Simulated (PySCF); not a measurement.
Species: [Cr(CO)4]+, C₄CrO₄ (charge +1 and sextet state).
Atom-mapped SMILES: `[O+:1]#[C-:2]->[Cr+:3](<-[C-:4]#[O+:5])(<-[C-:6]#[O+:7])<-[C-:8]#[O+:9]`

Level of theory: UKS PBE0, IGLO-III on C O, def2-TZVP with uncontracted s and p shells and three added tight s functions on Cr, non-relativistic, mean-field spin-orbit, GIAO (PySCF 2.14.0). Isolated species at its PBE0-D3(BJ)/def2-SVP geometry, gas phase. No stability test was run, so a lower SCF solution isn't excluded.

Task: Break the g tensor into its mass correction, gauge correction and orbital-Zeeman/spin–orbit terms.

Result: 
```csv
Δg (ppm),1,2,3
relativistic mass correction,-479,-479,-479
gauge correction,42,42,42
orbital Zeeman/spin–orbit,-2803,-2789,-2783
total,-3240,-3226,-3221
```

So g = 1.99908, 1.99909, 1.99910 and g_iso = 1.99909; the tensor is isotropic within 60 ppm.  With S = 5/2 there is also a zero-field splitting, D = -0.006 cm⁻¹, to set against the quantum of 0.317 cm⁻¹ at 9.5 GHz. D holds a second-order spin–orbit term with van Wüllen's prefactor; DFT values of D for metal centres are rough and can miss the sign.

Task: At 9.448 GHz, how far is the centre of the isotropic spectrum from where a free electron (g = 2.002319) resonates, zero-field splitting left aside?

Result: B = hν/(g μB) with μB/h = 13.99624 MHz/mT gives 337.13 mT for the free electron and 337.67 mT at g_iso, 0.54 mT higher.

Task: What effective moment and Curie constant follow for a powder at temperatures where kT is far above the zero-field splitting?

Result: With the mean of g² = 3.9964 and S(S+1) = 8.75: μ_eff = √(⟨g²⟩S(S+1)) = 5.913 μB and χT = 0.12505·⟨g²⟩·S(S+1) = 4.373 cm³ K/mol (cgs; spin-Hamiltonian part alone).

Task: How much does each term add to the isotropic shift?

Result: The orbital-Zeeman/spin–orbit term -2792, the mass correction -479 and the gauge correction 42 ppm, for a total of -3229 ppm. The orbital-Zeeman/spin–orbit term is the largest in size. The mass correction is the same along every axis, so the anisotropy comes from the other two: their spans along these axes are 0 (gauge) and 19 ppm (orbital Zeeman/spin–orbit).

The largest Mulliken spin populations are on Cr3 (+4.74), O5 (+0.08), O9 (+0.08) and O1 (+0.08). Cr3 is the only atom above +0.15.

The HOMO–LUMO gaps are 5.65 eV among the α and 9.83 eV among the β orbitals.

Run time: the PySCF run behind this (9 atoms in its input) needed 5.8 min (wall time) on one thread of AMD EPYC 9R45, with a peak memory of 1 GiB. The host was shared with other jobs, which can slow a run.
